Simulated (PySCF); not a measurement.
Isomers of C5H12O.

All values: wB97X-D/def2-SVPD (PySCF) at PBE0-D3(BJ)/def2-SVP geometries, gas phase, one conformer each. Core orbitals are frozen in the response; Δα² is half the sum of the squared differences of the principal polarisabilities.

(1) Rank by HOMO–LUMO gap, lowest first.
A. `[CH3:1][CH2:2][C@H:3]([CH3:4])[CH2:5][OH:6]` with C1–C2–C3–C4 -175°, C2–C3–C5–O6 56°, C3–C5–O6–H 62° (2-methyl-1-butanol)
B. `[CH3:1][CH2:2][C@H:3]([CH3:4])[O:5][CH3:6]` with C1–C2–C3–C4 -177°, C2–C3–O5–C6 -161°
C. `COC(C)(C)C`
D. `[CH3:1][CH2:2][CH2:3][CH2:4][CH2:5][OH:6]` with C1–C2–C3–C4 180°, C2–C3–C4–C5 -179°, C3–C4–C5–O6 -177°, C4–C5–O6–H -60°

(2) Rank by polarisability anisotropy Δα, lowest first.
A. `[CH3:1][CH2:2][C@H:3]([CH3:4])[O:5][CH3:6]` with C1–C2–C3–C4 -177°, C2–C3–O5–C6 -161°
B. `[CH3:1][CH2:2][CH2:3][O:4][CH2:5][CH3:6]` with C1–C2–C3–O4 180°, C2–C3–O4–C5 180°, C3–O4–C5–C6 -179° (ethyl propyl ether)
C. `CC(C)(C)OC`
D. `[CH3:1][CH2:2][CH2:3][CH2:4][CH2:5][OH:6]` with C1–C2–C3–C4 180°, C2–C3–C4–C5 -179°, C3–C4–C5–O6 -177°, C4–C5–O6–H -60°
E. `[CH3:1][CH2:2][C@H:3]([CH3:4])[CH2:5][OH:6]` with C1–C2–C3–C4 -175°, C2–C3–C5–O6 56°, C3–C5–O6–H 62° (2-methyl-1-butanol)

(3) Rank by dipole moment, lowest first.
A. `[CH3:1][CH2:2][CH2:3][CH2:4][CH2:5][OH:6]` with C1–C2–C3–C4 180°, C2–C3–C4–C5 -179°, C3–C4–C5–O6 -177°, C4–C5–O6–H -60°
B. `[CH3:1][CH2:2][C@H:3]([CH3:4])[O:5][CH3:6]` with C1–C2–C3–C4 -177°, C2–C3–O5–C6 -161°
C. `[CH3:1][CH2:2][C:3]([CH3:4])([CH3:5])[OH:6]` with C1–C2–C3–C4 -177°, C2–C3–O6–H -63° (tert-pentyl-alcohol)
D. `[CH3:1][CH2:2][CH2:3][O:4][CH2:5][CH3:6]` with C1–C2–C3–O4 180°, C2–C3–O4–C5 180°, C3–O4–C5–C6 -179° (ethyl propyl ether)

Results:

(1) C (11.50 eV), B (11.68 eV), A (11.88 eV), D (12.10 eV).

(2) C (1.07 Å³), E (1.34 Å³), A (1.73 Å³), D (2.73 Å³), B (3.02 Å³).

(3) D (1.01 D), B (1.18 D), C (1.59 D), A (1.82 D).

All values together:

```json
{"SMILES": "CC[C@H](C)CO", "μ (D)": "1.69", "HOMO (eV)": "-9.74", "LUMO (eV)": "2.14", "α (Å³)": "10.01", "Δα (Å³)": "1.34", "ΔSCF removal energy (eV)": "10.14"}
{"SMILES": "CC(C)CCO", "μ (D)": "1.83", "HOMO (eV)": "-9.78", "LUMO (eV)": "2.28", "α (Å³)": "10.10", "Δα (Å³)": "1.87", "ΔSCF removal energy (eV)": "10.26"}
{"SMILES": "COC(C)(C)C", "μ (D)": "1.27", "HOMO (eV)": "-9.22", "LUMO (eV)": "2.28", "α (Å³)": "10.04", "Δα (Å³)": "1.07", "ΔSCF removal energy (eV)": "9.48"}
{"SMILES": "CCCOCC", "μ (D)": "1.01", "HOMO (eV)": "-9.28", "LUMO (eV)": "2.46", "α (Å³)": "10.31", "Δα (Å³)": "3.02", "ΔSCF removal energy (eV)": "9.62"}
{"SMILES": "CCC(C)(C)O", "μ (D)": "1.59", "HOMO (eV)": "-9.73", "LUMO (eV)": "2.10", "α (Å³)": "10.02", "Δα (Å³)": "1.20", "ΔSCF removal energy (eV)": "10.02"}
{"SMILES": "CC[C@H](C)OC", "μ (D)": "1.18", "HOMO (eV)": "-9.27", "LUMO (eV)": "2.41", "α (Å³)": "10.13", "Δα (Å³)": "1.73", "ΔSCF removal energy (eV)": "9.57"}
{"SMILES": "CCCCCO", "μ (D)": "1.82", "HOMO (eV)": "-9.78", "LUMO (eV)": "2.32", "α (Å³)": "10.19", "Δα (Å³)": "2.73", "ΔSCF removal energy (eV)": "10.27"}
```

Conformers: `[CH3:1][CH2:2][C@H:3]([CH3:4])[CH2:5][OH:6]` with C1–C2–C3–C4 -175°, C2–C3–C5–O6 56°, C3–C5–O6–H 62°; `[CH3:1][CH:2]([CH3:3])[CH2:4][CH2:5][OH:6]` with C1–C2–C4–C5 173°, C2–C4–C5–O6 180°, C4–C5–O6–H 59°; `[CH3:1][CH2:2][CH2:3][O:4][CH2:5][CH3:6]` with C1–C2–C3–O4 180°, C2–C3–O4–C5 180°, C3–O4–C5–C6 -179°; `[CH3:1][CH2:2][C:3]([CH3:4])([CH3:5])[OH:6]` with C1–C2–C3–C4 -177°, C2–C3–O6–H -63°; `[CH3:1][CH2:2][C@H:3]([CH3:4])[O:5][CH3:6]` with C1–C2–C3–C4 -177°, C2–C3–O5–C6 -161°; `[CH3:1][CH2:2][CH2:3][CH2:4][CH2:5][OH:6]` with C1–C2–C3–C4 180°, C2–C3–C4–C5 -179°, C3–C4–C5–O6 -177°, C4–C5–O6–H -60°.

Q: By how much does the ΔSCF value exceed −ε(HOMO) over the species that have both?

A: By 0.27 to 0.49 eV, 0.36 eV on average, over 7 species.

Run times: 7 timed runs behind this (TDDFT wB97X-D/def2-SVPD; inputs of 18 atoms) needed 65 s to 4.3 min of wall time each (median 2.5 min), on one thread of Arm Neoverse N1 or Arm Neoverse V2 (where recorded). Some hosts were shared with other jobs, which can slow a run.
